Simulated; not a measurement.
Input (HSE06/def2-TZVPD):

Input:
```yaml
crystal:
  periodic: [false, false, false]
  atoms:
    - {symbol: C, position_ang: [0.00197616, -0.00690468, 0.76306921]}
    - {symbol: C, position_ang: [-0.00197616, 0.00690468, -0.76306921]}
    - {symbol: H, position_ang: [0.00893178, 1.00657845, 1.16924397]}
    - {symbol: H, position_ang: [-0.88080553, -0.51392193, 1.15778982]}
    - {symbol: H, position_ang: [0.88088652, -0.52414704, 1.15313496]}
    - {symbol: H, position_ang: [-0.00893178, -1.00657845, -1.16924397]}
    - {symbol: H, position_ang: [-0.88088652, 0.52414704, -1.15313496]}
    - {symbol: H, position_ang: [0.88080553, 0.51392193, -1.15778982]}
basis:
  gaussian:
    orbitals: def2-TZVPD
hamiltonian:
  xc: {name: HSE06}
output: {forces: true}
```

Output:

```
Functional definition: HSE06
integrals: 0.03 GiB planned
654 factors; their error is unknown
integrals: 0.06 GiB planned
130 factors; integrals over basis functions are off by at most 3.2e-7 eV
mean field: 0.40 GiB planned
mean field evaluation 1: about -2162.5489 eV, gradient 5.6e1 eV
mean field evaluation 2: about -2157.7579 eV, gradient 6.8e1 eV
mean field evaluation 4: about -2169.9901 eV, gradient 7.8e-1 eV
mean field evaluation 8: about -2169.9661 eV, gradient 2.2e-3 eV
mean field -2169.96614401 eV, -79.7447849366 hartree, gradient 5.1e-6 eV, S^2 0.000000; 0 other end points of the search recorded, 0 dependent functions left out
the calculation of the forces begins
reference -2169.96618460 eV, -79.7447864282 hartree; 9, 9 occupied and 119, 119 virtual orbitals, 654 factors
Total energy: -2169.96618460 eV, -79.7447864282 hartree
Atom 0 at     0.001976    -0.006905     0.763069 Å, force    -0.000562     0.001979    -0.217169 eV/Å
Atom 1 at    -0.001976     0.006905    -0.763069 Å, force     0.000562    -0.001979     0.217169 eV/Å
Atom 2 at     0.008932     1.006578     1.169244 Å, force     0.000171     0.024969     0.009749 eV/Å
Atom 3 at    -0.880806    -0.513922     1.157790 Å, force    -0.021746    -0.012495     0.009472 eV/Å
Atom 4 at     0.880887    -0.524147     1.153135 Å, force     0.021649    -0.012747     0.009358 eV/Å
Atom 5 at    -0.008932    -1.006578    -1.169244 Å, force    -0.000171    -0.024969    -0.009749 eV/Å
Atom 6 at    -0.880887     0.524147    -1.153135 Å, force    -0.021649     0.012747    -0.009358 eV/Å
Atom 7 at     0.880806     0.513922    -1.157790 Å, force     0.021746     0.012495    -0.009472 eV/Å
Dipole moment:     0.000000     0.000000    -0.000000 e Å
```
